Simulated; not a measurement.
## Molecular dynamics of CH₄O₂S

input.yaml

```yaml
crystal:
  periodic: [false, false, false]
  atoms:
    - { symbol: S, position_ang: [0.296284, 0.181759, -2.511221] }
    - { symbol: H, position_ang: [0.693482, 1.370454, -2.037719] }
    - { symbol: H, position_ang: [0.263155, -0.234025, -1.140775] }
    - { symbol: O, position_ang: [0.441947, 0.207364, 2.123575] }
    - { symbol: C, position_ang: [-0.285474, -0.042746, 0.978443] }
    - { symbol: O, position_ang: [-0.355133, -1.047631, 0.350313] }
    - { symbol: H, position_ang: [0.74839, -0.547308, 2.566927] }
    - { symbol: H, position_ang: [-0.667651, 0.959966, 0.704728] }
basis:
  gaussian: { orbitals: def2-SVP }
hamiltonian:
  xc: revpbe
  dispersion: d4
md:
  timestep: 0.25
  n_steps: 100
  ensemble: nve
  temperature: 700.0
  initial_velocities: maxwell_boltzmann
  seed: 782657
  masses: [{ species: H, mass: 3.016 }]
scf:
  lower_state_search: "off"
```

Launched with:

```bash
$ dft run input.yaml --threads 1 --pin off --max-ram 2048MiB --backend cpu --events-out ev --progress --plain --runs-dir out
```

It goes on from the last frame of an earlier run, with new velocities.

Output, in part (one step line in 2, the closing report, with atoms numbered from 0):

```
md step     0: t =     0.00 fs  T =   700.0 K  F+E_penalty+E_count = -16020.79918229 eV  E_kin = 0.542892 eV  conserved = -16020.25629029 eV  (16 SCF iters)
md step     2: t =     0.50 fs  T =   725.4 K  F+E_penalty+E_count = -16020.81895738 eV  E_kin = 0.562562 eV  conserved = -16020.25639496 eV  (22 SCF iters)
md step     4: t =     1.00 fs  T =   747.7 K  F+E_penalty+E_count = -16020.83638869 eV  E_kin = 0.579919 eV  conserved = -16020.25646986 eV  (22 SCF iters)
md step     6: t =     1.50 fs  T =   760.8 K  F+E_penalty+E_count = -16020.84651556 eV  E_kin = 0.590016 eV  conserved = -16020.25649956 eV  (22 SCF iters)
md step     8: t =     2.00 fs  T =   761.5 K  F+E_penalty+E_count = -16020.84707469 eV  E_kin = 0.590589 eV  conserved = -16020.25648523 eV  (22 SCF iters)
md step    10: t =     2.50 fs  T =   750.5 K  F+E_penalty+E_count = -16020.83850512 eV  E_kin = 0.582066 eV  conserved = -16020.25643940 eV  (22 SCF iters)
md step    12: t =     3.00 fs  T =   730.9 K  F+E_penalty+E_count = -16020.82324806 eV  E_kin = 0.566869 eV  conserved = -16020.25637911 eV  (22 SCF iters)
md step    14: t =     3.50 fs  T =   707.1 K  F+E_penalty+E_count = -16020.80474692 eV  E_kin = 0.548427 eV  conserved = -16020.25631968 eV  (22 SCF iters)
md step    16: t =     4.00 fs  T =   683.7 K  F+E_penalty+E_count = -16020.78649740 eV  E_kin = 0.530225 eV  conserved = -16020.25627194 eV  (22 SCF iters)
md step    18: t =     4.50 fs  T =   664.2 K  F+E_penalty+E_count = -16020.77135941 eV  E_kin = 0.515118 eV  conserved = -16020.25624160 eV  (22 SCF iters)
md step    20: t =     5.00 fs  T =   651.1 K  F+E_penalty+E_count = -16020.76120511 eV  E_kin = 0.504976 eV  conserved = -16020.25622862 eV  (22 SCF iters)
md step    22: t =     5.50 fs  T =   645.5 K  F+E_penalty+E_count = -16020.75687357 eV  E_kin = 0.500644 eV  conserved = -16020.25622993 eV  (22 SCF iters)
md step    24: t =     6.00 fs  T =   647.4 K  F+E_penalty+E_count = -16020.75832928 eV  E_kin = 0.502088 eV  conserved = -16020.25624119 eV  (22 SCF iters)
md step    26: t =     6.50 fs  T =   655.8 K  F+E_penalty+E_count = -16020.76490748 eV  E_kin = 0.508649 eV  conserved = -16020.25625830 eV  (22 SCF iters)
md step    28: t =     7.00 fs  T =   669.5 K  F+E_penalty+E_count = -16020.77554841 eV  E_kin = 0.519269 eV  conserved = -16020.25627907 eV  (22 SCF iters)
md step    30: t =     7.50 fs  T =   686.8 K  F+E_penalty+E_count = -16020.78896172 eV  E_kin = 0.532660 eV  conserved = -16020.25630182 eV  (21 SCF iters)
md step    32: t =     8.00 fs  T =   705.8 K  F+E_penalty+E_count = -16020.80371612 eV  E_kin = 0.547389 eV  conserved = -16020.25632695 eV  (21 SCF iters)
md step    34: t =     8.50 fs  T =   724.5 K  F+E_penalty+E_count = -16020.81827149 eV  E_kin = 0.561918 eV  conserved = -16020.25635379 eV  (21 SCF iters)
md step    36: t =     9.00 fs  T =   740.9 K  F+E_penalty+E_count = -16020.83100794 eV  E_kin = 0.574626 eV  conserved = -16020.25638177 eV  (21 SCF iters)
md step    38: t =     9.50 fs  T =   752.9 K  F+E_penalty+E_count = -16020.84029703 eV  E_kin = 0.583889 eV  conserved = -16020.25640843 eV  (21 SCF iters)
md step    40: t =    10.00 fs  T =   758.5 K  F+E_penalty+E_count = -16020.84467111 eV  E_kin = 0.588242 eV  conserved = -16020.25642909 eV  (21 SCF iters)
md step    42: t =    10.50 fs  T =   756.5 K  F+E_penalty+E_count = -16020.84312474 eV  E_kin = 0.586688 eV  conserved = -16020.25643682 eV  (21 SCF iters)
md step    44: t =    11.00 fs  T =   746.7 K  F+E_penalty+E_count = -16020.83554512 eV  E_kin = 0.579122 eV  conserved = -16020.25642309 eV  (21 SCF iters)
md step    46: t =    11.50 fs  T =   730.8 K  F+E_penalty+E_count = -16020.82319431 eV  E_kin = 0.566813 eV  conserved = -16020.25638145 eV  (21 SCF iters)
md step    48: t =    12.00 fs  T =   712.7 K  F+E_penalty+E_count = -16020.80905102 eV  E_kin = 0.552739 eV  conserved = -16020.25631220 eV  (21 SCF iters)
md step    50: t =    12.50 fs  T =   698.2 K  F+E_penalty+E_count = -16020.79772555 eV  E_kin = 0.541498 eV  conserved = -16020.25622718 eV  (21 SCF iters)
md step    52: t =    13.00 fs  T =   694.4 K  F+E_penalty+E_count = -16020.79468456 eV  E_kin = 0.538535 eV  conserved = -16020.25614976 eV  (21 SCF iters)
md step    54: t =    13.50 fs  T =   707.4 K  F+E_penalty+E_count = -16020.80477469 eV  E_kin = 0.548665 eV  conserved = -16020.25610952 eV  (21 SCF iters)
md step    56: t =    14.00 fs  T =   740.5 K  F+E_penalty+E_count = -16020.83046097 eV  E_kin = 0.574333 eV  conserved = -16020.25612807 eV  (21 SCF iters)
md step    58: t =    14.50 fs  T =   792.1 K  F+E_penalty+E_count = -16020.87055556 eV  E_kin = 0.614348 eV  conserved = -16020.25620728 eV  (21 SCF iters)
md step    60: t =    15.00 fs  T =   855.9 K  F+E_penalty+E_count = -16020.92013171 eV  E_kin = 0.663806 eV  conserved = -16020.25632613 eV  (21 SCF iters)
md step    62: t =    15.50 fs  T =   922.3 K  F+E_penalty+E_count = -16020.97175764 eV  E_kin = 0.715306 eV  conserved = -16020.25645164 eV  (21 SCF iters)
md step    64: t =    16.00 fs  T =   981.2 K  F+E_penalty+E_count = -16021.01749346 eV  E_kin = 0.760941 eV  conserved = -16020.25655265 eV  (21 SCF iters)
md step    66: t =    16.50 fs  T =  1024.0 K  F+E_penalty+E_count = -16021.05079518 eV  E_kin = 0.794184 eV  conserved = -16020.25661073 eV  (21 SCF iters)
md step    68: t =    17.00 fs  T =  1045.8 K  F+E_penalty+E_count = -16021.06768843 eV  E_kin = 0.811066 eV  conserved = -16020.25662290 eV  (21 SCF iters)
md step    70: t =    17.50 fs  T =  1045.0 K  F+E_penalty+E_count = -16021.06705677 eV  E_kin = 0.810461 eV  conserved = -16020.25659550 eV  (21 SCF iters)
md step    72: t =    18.00 fs  T =  1023.4 K  F+E_penalty+E_count = -16021.05028404 eV  E_kin = 0.793744 eV  conserved = -16020.25654023 eV  (21 SCF iters)
md step    74: t =    18.50 fs  T =   985.3 K  F+E_penalty+E_count = -16021.02059821 eV  E_kin = 0.764130 eV  conserved = -16020.25646807 eV  (21 SCF iters)
md step    76: t =    19.00 fs  T =   936.1 K  F+E_penalty+E_count = -16020.98239396 eV  E_kin = 0.726006 eV  conserved = -16020.25638801 eV  (21 SCF iters)
md step    78: t =    19.50 fs  T =   882.4 K  F+E_penalty+E_count = -16020.94064761 eV  E_kin = 0.684340 eV  conserved = -16020.25630747 eV  (21 SCF iters)
md step    80: t =    20.00 fs  T =   830.6 K  F+E_penalty+E_count = -16020.90041973 eV  E_kin = 0.644187 eV  conserved = -16020.25623322 eV  (21 SCF iters)
md step    82: t =    20.50 fs  T =   786.8 K  F+E_penalty+E_count = -16020.86639451 eV  E_kin = 0.610222 eV  conserved = -16020.25617217 eV  (21 SCF iters)
md step    84: t =    21.00 fs  T =   756.0 K  F+E_penalty+E_count = -16020.84242572 eV  E_kin = 0.586295 eV  conserved = -16020.25613108 eV  (21 SCF iters)
md step    86: t =    21.50 fs  T =   741.4 K  F+E_penalty+E_count = -16020.83111467 eV  E_kin = 0.575001 eV  conserved = -16020.25611416 eV  (21 SCF iters)
md step    88: t =    22.00 fs  T =   744.5 K  F+E_penalty+E_count = -16020.83350040 eV  E_kin = 0.577377 eV  conserved = -16020.25612367 eV  (22 SCF iters)
md step    90: t =    22.50 fs  T =   764.3 K  F+E_penalty+E_count = -16020.84893881 eV  E_kin = 0.592780 eV  conserved = -16020.25615843 eV  (22 SCF iters)
md step    92: t =    23.00 fs  T =   798.1 K  F+E_penalty+E_count = -16020.87521268 eV  E_kin = 0.619000 eV  conserved = -16020.25621265 eV  (22 SCF iters)
md step    94: t =    23.50 fs  T =   841.4 K  F+E_penalty+E_count = -16020.90885016 eV  E_kin = 0.652571 eV  conserved = -16020.25627955 eV  (22 SCF iters)
md step    96: t =    24.00 fs  T =   888.7 K  F+E_penalty+E_count = -16020.94556248 eV  E_kin = 0.689211 eV  conserved = -16020.25635190 eV  (22 SCF iters)
md step    98: t =    24.50 fs  T =   933.9 K  F+E_penalty+E_count = -16020.98071416 eV  E_kin = 0.724291 eV  conserved = -16020.25642292 eV  (22 SCF iters)
md step   100: t =    25.00 fs  T =   971.3 K  F+E_penalty+E_count = -16021.00976905 eV  E_kin = 0.753282 eV  conserved = -16020.25648665 eV  (22 SCF iters)
Total energy: -16021.00980315 eV, -588.7612508354 hartree
Atom 0 at     0.382074     0.214389    -2.591248 Å, force     0.189942    -0.104781     0.858108 eV/Å
Atom 1 at     0.376326     1.580133    -2.288635 Å, force     0.126888    -0.944252     0.308681 eV/Å
Atom 2 at     0.640526    -0.358468    -1.301208 Å, force    -0.304248     1.048843    -1.323690 eV/Å
Atom 3 at     0.526271     0.235254     2.083890 Å, force     0.062798    -1.685218    -0.323985 eV/Å
Atom 4 at    -0.372756    -0.026905     1.083232 Å, force     0.103782    -1.134645     0.694399 eV/Å
Atom 5 at    -0.530665    -1.128962     0.562684 Å, force     0.230980     1.265245     0.417203 eV/Å
Atom 6 at     0.912106    -0.690946     2.266135 Å, force    -0.230143     1.311071    -0.138880 eV/Å
Atom 7 at    -0.972100     0.891917     0.934188 Å, force    -0.179998     0.243738    -0.491836 eV/Å
Dipole moment:     0.137134     0.239192     0.511453 e Å
```

The run went to its last step. The conserved energy stayed within 0.042 meV per atom of its start (net change -0.025 meV per atom), so the integration is sound. A run of 0.025 ps of so small a system gives no equilibrium averages.

The same pairs are bonded in the first frame and the last. Pairs count as bonded within 1.25 times the sum of covalent radii (0.12 Å more for H–H).

Last frame:

```xyz
8
Properties=species:S:1:pos:R:3
S 0.382 0.214 -2.591
H 0.376 1.580 -2.289
H 0.640 -0.358 -1.301
O 0.526 0.235 2.084
C -0.373 -0.027 1.083
O -0.531 -1.129 0.563
H 0.912 -0.691 2.266
H -0.972 0.892 0.934
```

The run took 3.8 min on 1 thread of Intel(R) Xeon(R) Processor @ 2.50GHz (Skylake/Cascade Lake), with other jobs on the host, peak memory 0.11 GiB.
